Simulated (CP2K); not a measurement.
**C2H8Si (SMILES C[SiH2]C) at MP2/def2-SVP**

What is the energy change on altering one bond length of C2H8Si at MP2/def2-SVP? 

The calculation is run with CP2K 2026.2.

1 further run of the same task is left out (it didn't finish).

## 1. The structure to begin with

The species is C2H8Si (11 atoms), meant as a singlet with charge 0. As SMILES, `C[SiH2]C`. Geometry: relaxed at PBE0-D4/def2-TZVP.

Bond lengths: C1–Si2 1.872 Å, Si2–C3 1.872 Å, C1–H4 1.092 Å, C1–H5 1.093 Å, C1–H6 1.093 Å, Si2–H7 1.491 Å, Si2–H8 1.491 Å, C3–H9 1.093 Å, C3–H10 1.092 Å, C3–H11 1.093 Å. Some angles: C1–Si2–C3 111.5°, C1–Si2–H7 109.5°, C1–Si2–H8 109.5°, C3–Si2–H7 109.5°, C3–Si2–H8 109.5°, Si2–C1–H4 111.0°, Si2–C1–H5 110.9°, Si2–C1–H6 110.9°, Si2–C3–H9 110.9°, Si2–C3–H10 111.0°.

## 2. A single-point energy at MP2/def2-SVP

The input, job.inp:

```
&GLOBAL
  PROJECT_NAME job
  RUN_TYPE ENERGY
  PRINT_LEVEL MEDIUM
&END GLOBAL
&FORCE_EVAL
  METHOD QS
  &DFT
    BASIS_SET_FILE_NAME ./def2_svp.basis
    POTENTIAL_FILE_NAME POTENTIAL
    &QS
      METHOD GAPW
      EPS_DEFAULT 1.0E-10
    &END QS
    ! real-space grids
    &MGRID
      CUTOFF 280
      REL_CUTOFF 50
      NGRIDS 4
    &END MGRID
    ! cluster boundary conditions
    &POISSON
      PERIODIC NONE
      POISSON_SOLVER MULTIPOLE
    &END POISSON
    &SCF
      SCF_GUESS ATOMIC
      EPS_SCF 1.0E-07
      MAX_SCF 150
      ADDED_MOS 3
      &DIAGONALIZATION
        ALGORITHM STANDARD
      &END DIAGONALIZATION
      &MIXING
        METHOD DIRECT_P_MIXING
        ALPHA 0.4
      &END MIXING
    &END SCF
    &XC
      &XC_FUNCTIONAL NONE
      &END XC_FUNCTIONAL
      &HF
        FRACTION 1
        &SCREENING
          EPS_SCHWARZ 1.0E-10
        &END SCREENING
        &MEMORY
          MAX_MEMORY 1050
        &END MEMORY
      &END HF
      &WF_CORRELATION
        &MP2
          METHOD DIRECT_CANONICAL
        &END MP2
        MEMORY 900
      &END WF_CORRELATION
    &END XC
    ! extra output
    &PRINT
      &MOMENTS
        PERIODIC F
        REFERENCE COM
        MAX_MOMENT 1
      &END MOMENTS
      &MO ON
        ENERGIES T
        OCCUPATION_NUMBERS T
        NDIGITS 6
        &EACH
          QS_SCF 0
        &END EACH
        ADD_LAST NUMERIC
      &END MO
      &LOWDIN ON
      &END LOWDIN
      &HIRSHFELD OFF
      &END HIRSHFELD
    &END PRINT
  &END DFT
  &SUBSYS
    ! vacuum box
    &CELL
      ABC 11.1 10.2 10
      PERIODIC NONE
    &END CELL
    &COORD
      UNIT bohr
      C     -1.9845904     1.8277431    -1.2494869
      Si    -0.5843033    -1.2343691    -0.1655400
      C      2.5447052    -0.7413396     1.4091688
      H     -3.8093099     1.5248200    -2.1658151
      H     -0.7402057     2.7676929    -2.6036647
      H     -2.2769310     3.1084105     0.3441191
      H     -0.2643727    -2.9559096    -2.3736850
      H     -2.3528980    -2.4931157     1.6314006
      H      3.8894343     0.1421074     0.1141395
      H      3.3497285    -2.5360125     2.0359909
      H      2.3523311     0.4822581     3.0619232
    &END COORD
    &TOPOLOGY
      &CENTER_COORDINATES
      &END CENTER_COORDINATES
    &END TOPOLOGY
    &KIND C
      BASIS_SET def2-SVP
      POTENTIAL ALL
      LEBEDEV_GRID 194
      RADIAL_GRID 100
    &END KIND
    &KIND Si
      BASIS_SET def2-SVP
      POTENTIAL ALL
      LEBEDEV_GRID 194
      RADIAL_GRID 100
    &END KIND
    &KIND H
      BASIS_SET def2-SVP
      POTENTIAL ALL
      LEBEDEV_GRID 194
      RADIAL_GRID 100
    &END KIND
  &END SUBSYS
&END FORCE_EVAL
```

Run with:

```bash
$ OMP_NUM_THREADS=1 cp2k.psmp job.inp > job.out
```

The log of the run:

```text
CP2K| version string:                                       CP2K version 2026.2
[...]
 GLOBAL| Method name                                                        CP2K
[...]
 GLOBAL| Run type                                                         ENERGY
[...]
 DFT| Spin restricted Kohn-Sham (RKS) calculation                            RKS
 DFT| Multiplicity                                                             1
[...]
 DFT| Charge                                                                   0
[...]
 QS| Method:                                                                GAPW
[...]
 QS| Density cutoff [a.u.]:                                                140.0
[...]
 QS| Relative density cutoff [a.u.]:                                        25.0
[...]
                             - Atoms:                                         11
[...]
                             - Spherical basis functions:                     86
[...]
 Number of electrons:                                                         34
[...]
     1 P_Mix/Diag. 0.40E+00    2.4     0.55839186      -369.9637660218 -3.70E+02
[...]
    15 DIIS/Diag.  0.52E-07    0.4     0.00000002      -369.1924198418 -3.41E-13
  *** SCF run converged in    15 steps ***
[...]
  Overlap energy of the core charge distribution:               0.00000497276531
  Self energy of the core charge distribution:               -195.16969215378512
  Core Hamiltonian energy:                                   -172.45574284875866
  Hartree energy:                                              54.00418165032586
  Exchange-correlation energy:                                  0.00000000000000
  Hartree-Fock Exchange energy:                               -33.60372959951670
[...]
                     Mulliken Population Analysis
 #  Atom  Element  Kind  Atomic population                           Net charge
       1     C        1          6.389219                             -0.389219
       2     Si       2         13.261921                              0.738079
       3     C        1          6.389201                             -0.389201
       4     H        3          0.936908                              0.063092
       5     H        3          0.941339                              0.058661
       6     H        3          0.941201                              0.058799
       7     H        3          1.160352                             -0.160352
       8     H        3          1.160311                             -0.160311
       9     H        3          0.941369                              0.058631
      10     H        3          0.936869                              0.063131
      11     H        3          0.941310                              0.058690
 # Total charge                             34.000000                  0.000000
[...]
  Dipole moment [Debye]
    X=  0.3173823E+00 Y=  0.6560921E+00 Z=  0.9027961E-01  Total=      0.7343969
[...]
 ENERGY| Total FORCE_EVAL ( QS ) energy [hartree]           -369.608470727250506
[...]
```

It took 12 s on 1 thread of Arm Neoverse V2, shared host; peak memory 0.61 GiB.

## 3. The distorted shape at the same level

The input, molecule.xyz:

```xyz
11

C     -0.926435     0.425019    -1.335867
Si    -0.185435    -1.195381    -0.762267
C      1.470365    -0.934481     0.071033
H     -1.892035     0.264719    -1.820767
H     -0.267935     0.922419    -2.052467
H     -1.204900     1.644900     0.182100
H     -0.016135    -2.106381    -1.930767
H     -1.121335    -1.861481     0.188633
H      2.181965    -0.466981    -0.614267
H      1.896365    -1.884181     0.402733
H      1.368565    -0.286981     0.945633
```

The input, calc.inp:

```
&GLOBAL
   PROJECT_NAME calc
   RUN_TYPE ENERGY
   PRINT_LEVEL MEDIUM
&END

&FORCE_EVAL
   METHOD QS
   &DFT
      BASIS_SET_FILE_NAME ./def2_svp.basis
      POTENTIAL_FILE_NAME POTENTIAL
      CHARGE 0
      MULTIPLICITY 1
      ! Quickstep
      &QS
         METHOD GAPW
         EPS_DEFAULT 1.0E-10
      &END
      &MGRID
         CUTOFF 280
         REL_CUTOFF 50
         NGRIDS 4
      &END
      ! no periodic images
      &POISSON
         PERIODIC NONE
         POISSON_SOLVER MULTIPOLE
      &END
      &SCF
         SCF_GUESS ATOMIC
         EPS_SCF 1.0E-07
         MAX_SCF 80
         ADDED_MOS 5
         &DIAGONALIZATION
            ALGORITHM STANDARD
         &END
         &MIXING
            METHOD DIRECT_P_MIXING
            ALPHA 0.4
         &END
      &END
      ! exchange and correlation
      &XC
         &XC_FUNCTIONAL NONE
         &END
         ! exact exchange
         &HF
            FRACTION 1
            &SCREENING
               EPS_SCHWARZ 1.0E-10
               SCREEN_ON_INITIAL_P F
            &END
            &INTERACTION_POTENTIAL
               POTENTIAL_TYPE COULOMB
            &END
            &MEMORY
               MAX_MEMORY 1050
            &END
         &END
         ! correlation from orbitals
         &WF_CORRELATION
            &MP2
               METHOD DIRECT_CANONICAL
            &END
            MEMORY 900
         &END
      &END
      &PRINT
         &MOMENTS
            PERIODIC F
            REFERENCE COM
            MAX_MOMENT 1
         &END
         &MO ON
            ENERGIES T
            OCCUPATION_NUMBERS T
            NDIGITS 6
            &EACH
               QS_SCF 0
            &END
            ADD_LAST NUMERIC
         &END
         &LOWDIN ON
         &END
         &HIRSHFELD OFF
         &END
      &END
   &END
   ! structure
   &SUBSYS
      ! vacuum box
      &CELL
         ABC [angstrom] 11.1 10.8 10
         PERIODIC NONE
      &END
      &TOPOLOGY
         COORD_FILE_NAME molecule.xyz
         COORD_FILE_FORMAT XYZ
         &CENTER_COORDINATES
         &END
      &END
      &KIND C
         BASIS_SET def2-SVP
         POTENTIAL ALL
         LEBEDEV_GRID 194
         RADIAL_GRID 100
      &END
      &KIND Si
         BASIS_SET def2-SVP
         POTENTIAL ALL
         LEBEDEV_GRID 194
         RADIAL_GRID 100
      &END
      &KIND H
         BASIS_SET def2-SVP
         POTENTIAL ALL
         LEBEDEV_GRID 194
         RADIAL_GRID 100
      &END
   &END
&END
```

Run with:

```bash
$ OMP_NUM_THREADS=1 cp2k.psmp -i calc.inp > calc.out 2>&1
```

The log of the run, cut to the lines that bear on the results:

```text
CP2K| version string:                                       CP2K version 2026.2
[...]
 GLOBAL| Method name                                                        CP2K
[...]
 GLOBAL| Run type                                                         ENERGY
[...]
 DFT| Spin restricted Kohn-Sham (RKS) calculation                            RKS
 DFT| Multiplicity                                                             1
[...]
 DFT| Charge                                                                   0
[...]
 QS| Method:                                                                GAPW
[...]
 QS| Density cutoff [a.u.]:                                                140.0
[...]
 QS| Relative density cutoff [a.u.]:                                        25.0
[...]
                             - Atoms:                                         11
[...]
                             - Spherical basis functions:                     86
[...]
 Number of electrons:                                                         34
[...]
     1 P_Mix/Diag. 0.40E+00    2.4     0.54857309      -369.5722808801 -3.70E+02
[...]
    18 DIIS/Diag.  0.10E-06    0.5     0.00000004      -369.0511101289  5.68E-14
  *** SCF run converged in    18 steps ***
[...]
  Overlap energy of the core charge distribution:               0.00000415794994
  Self energy of the core charge distribution:               -195.16969215378512
  Core Hamiltonian energy:                                   -172.86124427982665
  Hartree energy:                                              54.37889640158507
  Exchange-correlation energy:                                  0.00000000000000
  Hartree-Fock Exchange energy:                               -33.39978215237422
[...]
                     Mulliken Population Analysis
 #  Atom  Element  Kind  Atomic population                           Net charge
       1     C        1          6.370851                             -0.370851
       2     Si       2         13.259536                              0.740464
       3     C        1          6.385899                             -0.385899
       4     H        3          0.908549                              0.091451
[...]
  Dipole moment [Debye]
    X=  0.5879130E+00 Y= -0.3161038E+00 Z= -0.8306148E+00  Total=      1.0655910
[...]
 ENERGY| Total FORCE_EVAL ( QS ) energy [hartree]           -369.475793971015548
[...]
```

It took 14 s on 1 thread of Arm Neoverse V2, shared host; peak memory 0.66 GiB.

## 4. What came out

Level: MP2/def2-SVP.

```
                                                                quantity          value
                                               first shape: total energy  -369.60847 Eh
    first shape: dipole moment (of the density that the program reports)         0.73 D
                        first shape: HOMO energy (Hartree–Fock orbitals)      -12.06 eV
                        first shape: LUMO energy (Hartree–Fock orbitals)        4.49 eV
                      first shape: HOMO–LUMO gap (Hartree–Fock orbitals)       16.55 eV
                                         first shape: correlation energy     -416.1 mEh
                                           distorted shape: total energy  -369.47579 Eh
distorted shape: dipole moment (of the density that the program reports)         1.07 D
                    distorted shape: HOMO energy (Hartree–Fock orbitals)      -10.28 eV
                    distorted shape: LUMO energy (Hartree–Fock orbitals)        1.76 eV
                  distorted shape: HOMO–LUMO gap (Hartree–Fock orbitals)       12.04 eV
                                     distorted shape: correlation energy     -424.7 mEh
       energy change with the C1–H6 bond stretched from 1.093 to 1.967 Å       3.610 eV
```

**Reading.** With the C1–H6 bond stretched from 1.093 to 1.967 Å the energy rises by 3.61 eV (348 kJ/mol). The first shape isn't relaxed at this level, so the change isn't measured from a minimum. A restricted reference can't describe the breaking bond well at this length.
